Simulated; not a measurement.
# HGe–CH⁺, doublet in cc-pVDZ: errors against RCCSDTQ

Geometry: that of the HGe–CH, triplet, kept fixed.

```tsv
atom	x (Å)	y (Å)	z (Å)
Ge	0.0000	-0.0446	0.2902
C	0.0000	0.1823	-1.6010
H	0.0000	1.5086	0.6403
H	0.0000	-0.4689	-2.4762
```

Basis cc-pVDZ. Only valence electrons are correlated (noble-gas cores and the filled d shells of p-block atoms frozen), which leaves 9 electrons in 36 orbitals. R marks a restricted (for open shells ROHF) determinant, U an unrestricted one. Active spaces: valence = (9e, 10o) chosen from the atoms' valence shells. No spin–orbit coupling is included, and no scalar relativity.

Full CI isn't at hand for all of this; RCCSDTQ serves as the reference, and is uncertain by about the last step of the cluster series. The frozen core follows each run's orbitals, which can shift R against U totals by a few meV for light atoms and by up to 0.1 eV past Ca.

For open shells CISD is restricted-active-space CI with the open shells as a complete middle space.

```
UHF ⟨S²⟩                          : 1.515
T1 diagnostic (RCCSD)             : 0.0702
largest doubles amplitude (RCCSD) : 0.201
```

```
                   level  E − E(RCCSDTQ) (kJ/mol)  share of correlation (%)    wall time
                     RHF                    601.7                      0.00            –
                    RMP2                    155.5                     74.15            –
                    CISD                     88.4                     85.32        2.9 s
                   RCCSD                     37.3                     93.81            –
                RCCSD(T)                      7.9                     98.70         10 s
                 BCCD(T)                     10.4                     98.27        9.5 s
                  RCCSDT                      2.4                     99.59            –
               RCCSDT(Q)                      0.0                    100.00         24 s
  CASSCF (valence space)                    277.3                     53.92            –
  NEVPT2 (valence space)                     64.9                     89.21          8 s
  MRCISD (valence space)                     13.9                     97.69            –
MRCISD+Q (valence space)                      0.9                     99.85  42 s (H100)
```

The correlation energy at RCCSDTQ, counted from RHF, is -6.236 eV. That run took 71 s on 2 threads of AMD EPYC 7R13 with a shared H100 80 GB, shared host.

Run but not shown, since their state or frozen core can't be matched to the reference's or they repeat it: UHF, UMP2, UCCSD, UCCSD(T), UCCSDT, UCCSDT(Q).

Times hold each run's SCF and search for its determinant on a shared host, so for small cases they say little of a method's own cost; rows without a card ran on 1 thread of AMD EPYC 7R13.

Natural occupations of CASSCF (valence space) about the gap: 1.979 1.975 1.947 1.802 0.977 0.200 0.038 0.032 0.028 0.021; effectively unpaired electrons, Σ n²(2−n)², 1.29.
